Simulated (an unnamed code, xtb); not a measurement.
Homolysis of single bonds, series formyl-X. Gas-phase values, no solvent. One relaxed conformer stands for each flexible species; it need not be the lowest. Strings in code marks are SMILES.

Quantity: homolytic bond dissociation enthalpy at 298 K (no spin–orbit term), in kcal/mol. Enthalpy corrections at 298 K come from GFN2-xTB frequencies (xtb).

A: C–N bond of `CN(C)C=O` (C–N–C–O torsion 0°), giving `C[N]C=O` (C–N–C–O torsion 35°) and `[CH3]`
B: C–S bond of `CSC=O` (C–S–C–O torsion 0°), giving `O=C[S]` and `[CH3]`
C: N–C bond of `NC=O`, giving `[CH]=O` and `[NH2]`
D: C–C bond of `CC(C)C=O` (C–C–C–O torsion 119°), giving `C[CH]C=O` (C–C–C–O torsion 180°) and `[CH3]`
E: C–C bond of `CCC=O` (C–C–C–O torsion 126°), giving `[CH2]C=O` and `[CH3]`
F: C–C bond of `CC(C)C=O` (C–C–C–O torsion 119°), giving `C[CH]C` and `[CH]=O`

Task: Order them by homolytic bond dissociation enthalpy at 298 K (no spin–orbit term) (lowest first) at the level frozen-core MP2/cc-pVTZ // PBE0-D3(BJ)/def2-TZVP (unnamed code).

Result: B (80.5 kcal/mol), F (85.0 kcal/mol), D (90.7 kcal/mol), E (93.3 kcal/mol), C (104.1 kcal/mol), A (104.6 kcal/mol)
